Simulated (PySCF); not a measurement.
Lewis adducts of B(CH3)3. All species are isolated molecules in the gas phase. One relaxed conformer stands for each flexible species; it need not be the lowest. Strings in code marks are SMILES.

The four lowest singlet excitations (Tamm–Dancoff). All values below come from M06-2X/def2-TZVP // B3LYP-D3(BJ)/def2-SVP run with PySCF 2.14.0. Excitations are Tamm–Dancoff values on a coarser integration grid. The basis has no diffuse functions, so Rydberg states are missing or too high.

```json
[
 {"state": "S1", "energy (eV)": "7.88", "wavelength (nm)": "157", "oscillator strength": "0.045"},
 {"state": "S2", "energy (eV)": "8.79", "wavelength (nm)": "141", "oscillator strength": "0.086"},
 {"state": "S3", "energy (eV)": "9.27", "wavelength (nm)": "134", "oscillator strength": "0.000"},
 {"state": "S4", "energy (eV)": "9.56", "wavelength (nm)": "130", "oscillator strength": "0.015"}
]
```

Name which member gives these states.
A) [B(CH3)3(CO)]
B) `C#N`
C) `COC`
D) [B(CH3)3(CH3OH)]

C, `COC`
